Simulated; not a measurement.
# AlH2Cl (built from SMILES [AlH2][Cl]): a barrier at many levels of theory

Aim: the barrier and energy of one elementary step (Cl2–H3 formed, Al1–Cl2 broken, Al1–H3 broken) from LDA up to coupled cluster, on fixed structures, to see where each rung fails.

Method: single points in def2-TZVPP on PBE0-D4/def2-TZVP structures; program: unnamed code, Gaussian basis.

Levels: SPW92, PBE-D4, BLYP-D4, r2SCAN-D4, B97M-V, PBE0-D4, B3LYP-D4, r2SCAN0-D4, BHLYP-D4, CAM-B3LYP-D4, wB97X-V, wB97M-V, B2PLYP, PBE-QIDH, RPA on PBE, Hartree-Fock, MP2, CCSD, CCSD(T). The reference is CCSD(T) at the basis limit, from triple and quadruple zeta. Zero-point energies come from PBE0-D4 vibrations.

Cores are frozen in the correlated methods. B3LYP uses VWN-RPA correlation. B2PLYP carries no dispersion term here.

13 further runs of the same task are left out: 13 set aside as unsound or not needed.

## Step 1: The three structures

Charge 0, multiplicity 1. The folders r, ts and p hold the start, the saddle and the end; their coordinates stand in the first inputs.

| pair | r (Å) | ts (Å) | p (Å) |
| --- | --- | --- | --- |
| Cl2–H3 | 3.151 | 1.558 | 1.282 |
| Al1–Cl2 | 2.097 | 2.574 | 2.882 |
| Al1–H3 | 1.575 | 1.750 | 3.403 |

## Step 2: wB97M-V/def2-TZVPP

The input, r/in.yaml:

```yaml
crystal:
  periodic: [false, false, false]
  atoms:
    - {symbol: Al, position_ang: [-0.044706, 0.105165, 0.112726]}
    - {symbol: Cl, position_ang: [0.539278, -1.268893, -1.360047]}
    - {symbol: H, position_ang: [0.763351, 1.453964, 0.210702]}
    - {symbol: H, position_ang: [-1.257926, -0.290236, 1.036619]}
basis:
  gaussian: {orbitals: def2-TZVPP}
hamiltonian: {xc: {name: wB97M-V}}
```

The input, ts/in.yaml:

```yaml
crystal:
  periodic: [false, false, false]
  atoms:
    - {symbol: Al, position_ang: [-0.343092, 0.536315, 0.687201]}
    - {symbol: Cl, position_ang: [0.845886, -0.658164, -1.257849]}
    - {symbol: H, position_ang: [0.953380, 0.687129, -0.478650]}
    - {symbol: H, position_ang: [-1.456175, -0.565281, 1.049298]}
basis:
  gaussian: {orbitals: def2-TZVPP}
hamiltonian: {xc: {name: wB97M-V}}
```

The input, p/in.yaml:

```yaml
crystal:
  periodic: [false, false, false]
  atoms:
    - {symbol: Al, position_ang: [-0.768962, 0.726924, 1.227981]}
    - {symbol: Cl, position_ang: [0.693726, -0.438043, -0.964740]}
    - {symbol: H, position_ang: [1.570171, 0.459866, -1.229792]}
    - {symbol: H, position_ang: [-1.494935, -0.748748, 0.966552]}
basis:
  gaussian: {orbitals: def2-TZVPP}
hamiltonian: {xc: {name: wB97M-V}}
```

No record of the launch command was kept for these runs.

After this run come: CCSD(T)/def2-TZVPP; MP2/def2-QZVPP; Vibrations of the start structure; Vibrations of the end structure.

**Question.** What will these runs give? Wanted: barrier, CCSD(T)/CBS; reverse barrier, CCSD(T)/CBS; step energy, CCSD(T)/CBS; barrier with zero-point energy; step energy with zero-point energy; imaginary mode at the saddle; largest T1 diagnostic.

As calculated:

| quantity | value |
| --- | --- |
| barrier, CCSD(T)/CBS | 74.9 kcal/mol |
| reverse barrier, CCSD(T)/CBS | 10.5 kcal/mol |
| step energy, CCSD(T)/CBS | +64.5 kcal/mol |
| barrier with zero-point energy | 72.4 kcal/mol |
| step energy with zero-point energy | +63.7 kcal/mol |
| imaginary mode at the saddle | 814i cm⁻¹ |
| largest T1 diagnostic | 0.015 |

In words: The functionals run from r2SCAN0-D4, off by -0.2 kcal/mol, to SPW92, off by -15.1 kcal/mol, against CCSD(T)/CBS. Mean unsigned error by rung: LDA 15.1, GGA 11.6, meta-GGA 3.4, hybrid 3.4, range-separated hybrid 1.3, double hybrid 1.5 kcal/mol. PBE-D4 gives a barrier 12.5 kcal/mol too low, outside chemical accuracy (1 kcal/mol). Every functional without exact exchange puts the barrier too low, the usual mark of self-interaction error, which favours the spread-out density of a saddle. The barrier rises with the share of exact exchange, from BLYP-D4 through B3LYP-D4 to BHLYP-D4 (-10.7, -4.7, +3.8 kcal/mol). Hartree-Fock, with no correlation, is off by +16.1 kcal/mol. Zero-point motion lowers the barrier by 2.5 kcal/mol. The restricted Hartree–Fock reference is unstable towards an unrestricted one at one or more of these structures.

Run times: 97 of the runs behind this (inputs of 2 to 4 atoms) took 0.15 to 11 s of wall time each (median 0.7 s), on 2 threads (processor not recorded). Among them: PBE0-D4/def2-TZVP relaxation (2 runs, 2 atoms), 0.2 to 0.65 s each; BHLYP-D4/def2-TZVPP (5 runs, 2 to 4 atoms), 0.2 to 0.75 s each; CCSD(T)/def2-QZVPP (2 runs, 2 atoms), 0.65 to 0.8 s each; r2SCAN0-D4/def2-TZVPP (5 runs, 2 to 4 atoms), 0.5 to 1.4 s each; wB97M-V/def2-TZVPP (5 runs, 2 to 4 atoms), 0.6 to 2.6 s each; PBE0-D4/def2-TZVP vibrational analysis (5 runs, 2 to 4 atoms), 1.4 to 11 s each. This isn't a like-for-like benchmark. The program was a development build.
